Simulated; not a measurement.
A run for the program: R-CCSD(T)/aug-cc-pVDZ on H2O (SMILES O) with ghost functions.

Input:
```yaml
crystal:
  periodic: [false, false, false]
  atoms:
    - {symbol: O, position_ang: [0.14487543, -0.00836163, -0.15266882]}
    - {symbol: H, position_ang: [-0.32316554, -0.70630735, -0.62397733]}
    - {symbol: H, position_ang: [-0.14574739, 0.81884071, -0.55223325]}
basis:
  gaussian:
    orbitals: aug-cc-pVDZ
    ghost_atoms:
      - {symbol: C, position_ang: [0.64970525, -0.25062812, 3.43851177]}
      - {symbol: O, position_ang: [-0.51654418, -0.06248173, 2.66025389]}
      - {symbol: H, position_ang: [1.15170985, -1.20006196, 3.21446242]}
      - {symbol: H, position_ang: [0.34595890, -0.26628099, 4.48563863]}
      - {symbol: H, position_ang: [1.37517157, 0.56155432, 3.30555240]}
      - {symbol: H, position_ang: [-0.26326084, -0.04800579, 1.72472947]}
magnetization: {spin_polarized: false}
correlation: {method: ccsd_t, electrons: outside_noble_gas}
scf: {lower_state_search: off}
```

Program output:

```
WARN dft: RAYON_NUM_THREADS=1 ignored (pool sized by the plan → 1); use --threads N
Functional definition: HF
these checks for a lower state are left out or cut short: stability, starts, cluster_reference, orbital_swaps, neighbouring_geometries, increment
integrals: 0.20 GiB planned
973 factors; integrals over basis functions are off by at most 1.2e-3 eV
mean field: 0.19 GiB planned
mean field evaluation 1: about -2067.3222 eV, gradient 3.3e1 eV
mean field evaluation 2: about -2067.3216 eV, gradient 3.3e1 eV
mean field evaluation 4: about -2069.1831 eV, gradient 1.5e0 eV
mean field evaluation 8: about -2069.1908 eV, gradient 5.8e-4 eV
mean field -2069.19077755 eV, -76.0413585272 hartree, gradient 2.1e-6 eV, S^2 0.000000; 0 other end points of the search recorded, 0 dependent functions left out
1 core orbitals not correlated
reference -2069.19077755 eV, -76.0413585272 hartree; 4, 4 occupied and 118, 118 virtual orbitals, 973 factors
second order -6.00124239 eV of doubles, -0.00000000 eV of singles
coupled cluster: 0.57 GiB planned
cycle   1  -6.05707338 eV  change   -5.6e-2 eV  update   5.1e-2
cycle   2  -6.17766923 eV  change   -1.2e-1 eV  update   1.4e-2
cycle   3  -6.21361737 eV  change   -3.6e-2 eV  update   7.1e-3
cycle   4  -6.21152543 eV  change    2.1e-3 eV  update   1.3e-3
cycle   5  -6.21114847 eV  change    3.8e-4 eV  update   4.9e-4
cycle   6  -6.21129767 eV  change   -1.5e-4 eV  update   1.3e-4
cycle   7  -6.21126550 eV  change    3.2e-5 eV  update   4.6e-5
cycle   8  -6.21124598 eV  change    2.0e-5 eV  update   1.4e-5
cycle   9  -6.21124324 eV  change    2.7e-6 eV  update   4.9e-6
perturbative correction -0.14619790 eV, -0.0053726737 hartree
Total energy: -2075.54821869 eV, -76.2749901799 hartree
Checks for a lower state left out: stability, starts, cluster_reference, orbital_swaps, neighbouring_geometries, increment
```

The run converged.

Cost: around 11 core-seconds (rough).
